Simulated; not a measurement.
A barrier at the coupled-cluster level

Start structure (CH₃NOS, closed shell), relaxed at PBE0-D4/def2-TZVP:

```
7
angstrom
H 0.3727 -1.9103 -0.5277
O -0.0202 -1.3398 0.1459
C 0.1594 -0.0865 -0.2849
N -0.3503 0.7958 0.5772
S 0.9162 0.2811 -1.7010
H -0.7982 0.4864 1.4223
H -0.2796 1.7733 0.3681
```

The step: CH₃NOS ([NH2][C]([OH])[S]) → CH₃NOS ([NH2][C]([O])[SH]); bonds formed: H1–S5; bonds broken: H1–O2. Program: an electronic-structure code. Basis: def2-TZVPP and def2-QZVPP. Cores are frozen in the correlated methods. Extrapolation: Hartree–Fock as exp(−7.88 √X), correlation as X^−2.97. Energies below are by CCSD(T) at an estimated basis limit (MP2 extrapolated from triple and quadruple zeta, plus CCSD(T) − MP2 in triple zeta).

(1) What are the electronic barrier and the energy of the step, from the start structure to the end structure? (To be estimated.)

No T1 diagnostic of these runs exceeds 0.018.

Results:

(1) The calculation gives: Barrier 119.5 kJ/mol; step energy -2.8 kJ/mol (downhill); reverse barrier, their difference, 122.4 kJ/mol. Barrier and step energy count from the start structure, the reverse barrier from the end structure.

The saddle point: One imaginary mode of 1643i cm⁻¹.
```
 pair  start (Å)  saddle (Å)  end (Å)
H1–S5       2.54        1.62     1.34
H1–O2       0.97        1.35     2.54
```

Zero-point energy (harmonic, PBE0-D4): ZPE is 130.0 kJ/mol at the start and 114.6 kJ/mol at the saddle, so the barrier goes from 119.5 to 104.1 kJ/mol.

First-order rate constant out of the start structure at 298 K by transition-state theory, with harmonic vibrational free energies alone and no tunnelling: ΔA‡ = 104.4 kJ/mol, so k = (kB T/h) exp(−ΔA‡/kB T) ≈ 10^-5 s⁻¹ (an order of magnitude at best: rotation, the number of equivalent paths and anharmonicity are left out).

Labels in which every atom is bracketed show which atoms are joined, not bond orders.

For scale, one of the runs: CCSD(T)/def2-TZVPP, 177 basis functions, launched by `dft run in.yaml --threads 2 --pin off --events-out ev --progress --plain --max-ram 4352MiB`. Time: 18 s of wall clock on 2 CPU threads of an Intel Xeon 6975P-C; the host was shared. Peak host memory: 1.8 GiB.
